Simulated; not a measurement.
Gas-phase electronic energies from the program, PBE0-D4/def2-TZVP geometries. CCSD(T)/CBS is the MP2 limit (def2-TZVPP, def2-QZVPP) plus CCSD(T) − MP2 in def2-TZVPP, frozen cores. This one scheme is used for every species, atoms too. For atomizations the MP2-based limit and the directly extrapolated one differ by several kJ/mol either way, and by 10 to 25 for some Ge, Se and Sn compounds, so smaller differences from it don't rank the levels. Functionals use def2-TZVPP. HSE06 is defined as in plane-wave codes. No spin–orbit coupling; open shells (•) take unrestricted orbitals. Spin–orbit coupling would lower the free atoms: a little for C, F. One conformer a species, not always the lowest.

Reaction (atomization): `NPNCF` → C• + F• + 6 H• + 2 N• + P•

`NPNCF`:

Z-matrix (Å, degrees):
```
C
F 1 1.407
N 1 1.401 2 113.0
H 1 1.093 2 105.8 3 120.4
H 1 1.093 2 106.0 3 -122.1
P 3 1.716 1 124.3 2 71.9
H 3 1.009 1 114.9 2 -80.2
N 6 1.690 3 110.2 1 -55.5
H 6 1.418 3 93.3 1 42.6
H 8 1.008 6 115.0 3 -97.6
H 8 1.010 6 119.8 3 39.6
```

| level | ΔE (kJ/mol) |
| --- | --- |
| LDA (SPW92) | 4468.5 |
| BLYP | 3806.4 |
| HSE06 | 3797.2 |
| SCS-MP2/def2-QZVPP | 3820.1 |

Question: What does CCSD(T)/CBS give? (An estimate is asked.)

Answer: the program gave: +3798.6 kJ/mol. The listed levels differ from it by 669.9, 7.8, -1.4, 21.5 kJ/mol.

Question: What do rigid-rotor, harmonic-oscillator terms from PBE0-D4/def2-TZVP frequencies (298.15 K, 1 bar) make of the CCSD(T)/CBS value? (An estimate is asked.)

Answer: Computed: ΔZPE = -223.0 kJ/mol, ΔH = +3624.3 kJ/mol, ΔS = 1144 J/(mol·K), ΔG = +3283.1 kJ/mol. Open shells count their whole term as degenerate.

Largest T1 diagnostic among the species: 0.012.

The D4 term adds +34.2 kJ/mol with B3LYP and +17.9 kJ/mol with PBE0; it sums over pairs of atoms, weighted by their polarisabilities, and B3LYP, whose exchange is more repulsive, gets the larger term. From BLYP to BHLYP (50 % exact exchange), in def2-TZVPP and without D4, ΔE moves by −155.2 kJ/mol: exact exchange takes away binding that semilocal exchange gives to molecules.

B3LYP here is the variant with VWN-RPA as its local correlation; programs differ in this.

Wall times of runs on species here (11 atoms): PBE0-D4/def2-TZVPP single point, 1.1 s; MP2/def2-QZVPP single point, 8 s; PBE0-D4/def2-TZVP relaxation, 12 s; CCSD(T)/def2-TZVPP single point, 48 s; PBE0-D4/def2-TZVP vibrational analysis, 57 s. They ran on 4 threads of AMD EPYC 9R45. The hosts were shared with other jobs. The program was a development build.
